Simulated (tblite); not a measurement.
**IPEA1-xTB run of CH5BO (BH2(OMe))**

Aim: the energy change on altering one bond length of CH5BO (BH2(OMe)) at IPEA1-xTB, from 2 runs. 

The calculation is run with tblite 0.8.0.

23 further runs of the same task are left out: 23 set aside as unsound or not needed.

## 1. The system as given

The species is CH5BO (8 atoms), meant as a singlet with charge 0. As SMILES, `[H]B([H])OC`. The coordinates come from a GFN2-xTB relaxation.

Bond lengths: B1–O4 1.321 Å, O4–C5 1.404 Å, B1–H2 1.183 Å, B1–H3 1.172 Å, C5–H6 1.092 Å, C5–H7 1.093 Å, C5–H8 1.094 Å. Angles: B1–O4–C5 124.9°, H2–B1–O4 122.5°, H3–B1–O4 115.3°, O4–C5–H6 108.6°, O4–C5–H7 108.8°, O4–C5–H8 111.9°, H2–B1–H3 122.2°, H6–C5–H7 108.8°, H6–C5–H8 109.5°, H7–C5–H8 109.3°.

## 2. Energy and gradient at IPEA1-xTB

The input, xtb_job.py:

```python
import json
import numpy as np
from tblite.interface import Calculator

symbols = ["B", "H", "H", "O", "C", "H", "H", "H"]
numbers = np.array([5, 1, 1, 8, 6, 1, 1, 1])
positions = np.array([  # bohr
    [0.823184, 1.901575, 1.494206],
    [2.965509, 1.457640, 1.039028],
    [0.221948, 3.548377, 2.848006],
    [-1.056697, 0.586609, 0.511662],
    [-0.772388, -1.465294, -1.147026],
    [-1.897833, -1.104488, -2.839597],
    [-1.486610, -3.169335, -0.224122],
    [1.202867, -1.755083, -1.682178],
])

xtb = Calculator("IPEA1-xTB", numbers, positions, charge=0, uhf=0)
xtb.set("verbosity", 0)
xtb.set("accuracy", 0.1)
xtb.add("spin-polarization", 1.0)
wfn = xtb.singlepoint()

print(f"Total energy: {wfn.get('energy'):.8f} Eh")
eps = np.atleast_2d(wfn.get("orbital-energies")) * 27.211386
occ = np.atleast_2d(wfn.get("orbital-occupations"))
filled = occ.sum(axis=0) if eps.shape[0] == 1 else occ[0]
homo = np.nonzero(filled > 0.5)[0].max()
print(f"HOMO {eps[0, homo]:.4f} eV")
if homo + 1 < eps.shape[1]:
    print(f"LUMO {eps[0, homo + 1]:.4f} eV, gap {eps[0, homo + 1] - eps[0, homo]:.4f} eV")
mu = wfn.get("dipole") * 2.541746
print(f"Dipole moment: {np.linalg.norm(mu):.4f} D, components " + " ".join(f"{c:.4f}" for c in mu))
q = wfn.get("charges")
g = wfn.get("gradient")
print("atom     charge      dE/dx        dE/dy        dE/dz   (Eh/bohr)")
for i, s in enumerate(symbols):
    print(f"{s:<2}{i + 1:<3} {q[i]:9.4f} {g[i, 0]:12.7f} {g[i, 1]:12.7f} {g[i, 2]:12.7f}")
print(f"gradient norm {np.linalg.norm(g):.6f} Eh/bohr")
out = {k: np.asarray(wfn.get(k)).tolist() for k in ("energy", "gradient", "charges", "dipole", "orbital-energies", "orbital-occupations")}
out.update(symbols=symbols, positions=(positions * 0.529177210903).tolist())
json.dump(out, open("results.json", "w"))
```

On the command line:

```console
$ python xtb_job.py
```

Log:

```text
Total energy: -11.62457303 Eh
HOMO -13.3226 eV
LUMO -6.6172 eV, gap 6.7054 eV
Dipole moment: 2.5976 D, components -0.3454 -2.0190 -1.5975
atom     charge      dE/dx        dE/dy        dE/dz   (Eh/bohr)
B 1     -0.0039    0.0104802    0.0015646    0.0013049
H 2     -0.0284   -0.0101046    0.0041305    0.0038383
H 3     -0.0157    0.0035168   -0.0081999   -0.0069152
O 4     -0.1769   -0.0053075   -0.0037945   -0.0031036
C 5      0.0394    0.0036925    0.0076229    0.0049777
H 6      0.0627   -0.0011009   -0.0011448   -0.0001908
H 7      0.0624   -0.0009019   -0.0007119   -0.0004425
H 8      0.0604   -0.0002746    0.0005331    0.0005312
gradient norm 0.022994 Eh/bohr
```

Wall time 0.1 s (1 thread of Intel Xeon 6975P-C (Granite Rapids), shared host).

## 3. The distorted shape

The input, job.py:

```python
"""IPEA1-xTB energy and gradient with ASE"""
import json
import numpy as np
from ase import Atoms
from ase.units import Bohr
from tblite.ase import TBLite
from ase.units import kcal, mol as mol_
from ase.units import Debye

molecule = Atoms(["B", "H", "H", "O", "C", "H", "H", "H"], positions=Bohr * np.array([
    [0.780548, 2.209288, 1.742951],
    [2.922873, 1.765354, 1.287773],
    [0.179312, 3.856090, 3.096751],
    [-1.099333, 0.894322, 0.760407],
    [-0.772388, -1.465294, -1.147026],
    [-1.897833, -1.104488, -2.839597],
    [-1.486610, -3.169335, -0.224122],
    [1.202867, -1.755083, -1.682178],
]))
start = molecule.get_positions()

molecule.calc = TBLite(method="IPEA1-xTB", accuracy=0.1, spin_polarization=1.0)
print(f"Energy: {molecule.get_potential_energy() / (kcal / mol_):.6f} kcal/mol")
print(f"Dipole: {np.linalg.norm(molecule.get_dipole_moment()) / Debye:.4f} D")
print("Charges:", np.round(molecule.get_charges(), 4))
print("Forces (eV/angstrom):")
for a, F in zip(molecule, molecule.get_forces()):
    print(f"{a.symbol:<2} {F[0]:11.6f} {F[1]:11.6f} {F[2]:11.6f}")
json.dump(dict(energy=molecule.get_potential_energy(), forces=molecule.get_forces().tolist(), dipole=molecule.get_dipole_moment().tolist(), charges=molecule.get_charges().tolist(),
               symbols=molecule.get_chemical_symbols(), start=start.tolist(), final=molecule.positions.tolist()), open("results.json", "w"))
```

On the command line:

```console
$ python job.py
```

Log:

```text
------------------------------------------------------------
  cycle        total energy    energy error   density error
------------------------------------------------------------
      1     -11.51193667469  -1.1658674E+01   3.1916580E-01
      2     -11.56797434881  -5.6037674E-02   2.1351103E-01
      3     -11.54586639640   2.2107952E-02   1.0429805E-01
      4     -11.60090036819  -5.5033972E-02   8.3844339E-03
      5     -11.60130943274  -4.0906455E-04   2.3202199E-03
      6     -11.60132602728  -1.6594537E-05   8.6489743E-04
      7     -11.60132770024  -1.6729557E-06   2.1066660E-04
      8     -11.60132774311  -4.2874245E-08   2.0003018E-05
      9     -11.60132774628  -3.1709675E-09   6.8805875E-06
     10     -11.60132774666  -3.7587533E-10   1.3356860E-06
------------------------------------------------------------

 total:                                   0.003 sec
Energy: -7279.943071 kcal/mol
Dipole: 2.9159 D
Charges: [-0.0027 -0.0311 -0.0085 -0.1971  0.0316  0.0693  0.0691  0.0694]
Forces (eV/angstrom):
B    -0.597592   -0.803821   -0.643610
H     0.542328   -0.130995   -0.125119
H    -0.263271    0.408344    0.343910
O     0.714645   -3.734485   -3.013503
C    -0.337965    2.737277    2.259904
H     0.099144    0.463209    0.486487
H     0.065467    0.602487    0.304451
H    -0.222757    0.457984    0.387480
```

Wall time 0.12 s (1 thread of Intel Xeon 6975P-C (Granite Rapids), shared host).

## 4. Outcome

Level: IPEA1-xTB.

| quantity | value |
| --- | --- |
| first shape: total energy | -11.62457 Eh |
| first shape: dipole moment | 2.60 D |
| first shape: HOMO energy | -13.32 eV |
| first shape: LUMO energy | -6.62 eV |
| first shape: HOMO–LUMO gap | 6.71 eV |
| first shape: largest force on an atom | 0.595 eV/Å |
| distorted shape: total energy | -11.60133 Eh |
| distorted shape: dipole moment | 2.92 D |
| distorted shape: largest force on an atom | 4.852 eV/Å |
| energy change with the O4–C5 bond stretched from 1.404 to 1.615 Å | 0.633 eV |

What this shows: With the O4–C5 bond stretched from 1.404 to 1.615 Å the energy rises by 0.63 eV (14.6 kcal/mol). The first shape isn't relaxed at this level, so the change isn't measured from a minimum. The largest force (first shape) is 0.60 eV/Å: the shape isn't a stationary point for this species at this level.
